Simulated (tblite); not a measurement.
Species: C₆H₉ (doublet state).
Geometry (GFN2-xTB, Å), atoms numbered from 1 in this order:
```
atom  x, y, z in Å
C1    -1.6649   -1.2904    0.2599
C2    -1.0411   -0.1741   -0.2467
C3    -1.5148    1.0986   -0.0235
C4     0.2375   -0.3379   -1.0402
C5     1.4135   -0.1995   -0.1212
C6     2.3397    0.7336   -0.2275
H7    -2.5568   -1.2058    0.8546
H8    -1.2837   -2.2793    0.0808
H9    -2.4066    1.2669    0.5530
H10   -1.0080    1.9609   -0.4162
H11    0.2910    0.4160   -1.8268
H12    0.2559   -1.3282   -1.5020
H13    1.4530   -0.9241    0.6820
H14    2.3174    1.4682   -1.0164
H15    3.1635    0.8030    0.4626
```

Method: GFN2-xTB as coded in tblite; computed harmonic values from a numerical Hessian at the method's own geometry, unscaled. Against measured fundamentals such values can be off by several per cent, at times by over 20. One conformer, not necessarily the lowest. Open shells enter through the occupations alone, without spin polarisation, and single modes of such species can be off by tens of per cent.

Harmonic wavenumbers (cm⁻¹): 26.0, 69.0, 209.1, 360.2, 406.5, 451.7, 506.7, 513.5, 537.6, 653.1, 756.8, 765.6, 887.0, 893.5, 916.8, 952.6, 980.9, 1023.0, 1029.5, 1096.2, 1180.9, 1261.6, 1299.0, 1356.0, 1372.6, 1416.1, 1468.5, 1471.3, 1485.7, 1718.9, 2964.2, 2992.9, 3054.9, 3095.8, 3114.5, 3119.1, 3121.9, 3148.3, 3156.2.

A = 6971, B = 2270, C = 1946 MHz; mass 81.070 u (most abundant isotopes); point group C1, symmetry number 1; spin multiplicity 2.

Problem. What is the zero-point energy?

Solution. Half the sum of the wavenumbers: 27417 cm⁻¹ = 78.39 kcal/mol.

Problem. Give the ideal-gas entropy at 273.15 K and 1 bar in the rigid-rotor, harmonic-oscillator model (classical rotation).

Solution. Translation 38.68, rotation 26.49, vibration 17.25, spin (R ln 2) 1.38: S = 83.8 cal/(mol K).

Problem. And Cp and H(273.15 K) − H(0)?

Solution. Cp = 26.47 cal/(mol K), of which vibrations give 18.52 (their classical limit is 39 R = 77.5); H(273.15 K) − H(0) = 4.51 kcal/mol without the zero-point energy, 2.34 from vibrations.

Problem. What must be added to the electronic energy to get the Gibbs energy at 273.15 K and 1 bar?

Solution. ZPE + [H(273.15 K) − H(0)] − T·S = 78.39 + 4.51 − 22.89 = 60.01 kcal/mol.

Problem. Which modes carry the vibrational entropy at 273.15 K?

Solution. 26.0 cm⁻¹: 5.94; 69.0 cm⁻¹: 4.01; 209.1 cm⁻¹: 1.89; 360.2 cm⁻¹: 0.99; 406.5 cm⁻¹: 0.82; 451.7 cm⁻¹: 0.68 cal/(mol K); the other 33 give 2.93 together.

Problem. How do the functions run with temperature in this model?

Solution. 
| T (K) | S (cal/(mol K)) | Cp (cal/(mol K)) | H − H(0) (kcal/mol) | G − H(0) (kcal/mol) | ln q(vib) |
| --- | --- | --- | --- | --- | --- |
| 100 | 65.2 | 13.6 | 1.12 | -5.40 | 1.69 |
| 200 | 76.5 | 20.5 | 2.80 | -12.51 | 3.23 |
| 300 | 86.4 | 28.7 | 5.25 | -20.66 | 4.79 |
| 500 | 104.6 | 43.2 | 12.52 | -39.79 | 8.14 |
| 800 | 128.2 | 56.9 | 27.71 | -74.82 | 13.28 |
| 1000 | 141.5 | 62.9 | 39.72 | -101.82 | 16.56 |

q(vib) and H(0) count from the zero-point level.

Hindered rotation and anharmonicity are outside this model. Other conformers, if any are populated, would add a mixing term that is left out. The structure is chiral; the term R ln 2 for an equal mix with its mirror image is left out.

Timing: the GFN2-xTB harmonic vibrations run behind this (15 atoms in its input) took 0.26 s of wall time on one thread of Arm Neoverse V2. The host was shared with other jobs.
